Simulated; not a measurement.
We consider black phosphorus, described by HSE06-D3(BJ) (plane waves, PAW).

The cell is the one relaxed with PBE-D3(BJ): a = 3.323 Å, b = 10.192 Å, c = 4.159 Å, α = β = γ = 90.00°.

Q: Give the computed interlayer binding energy.

A: 
* **interlayer binding energy**: 49.6 meV/Å²

Note: black phosphorus is a narrow-gap semiconductor, and hybrid results for it can be sensitive to the k mesh.

Static lattice: no zero-point or thermal effects.

It cost roughly 19 core-minutes of CPU time.
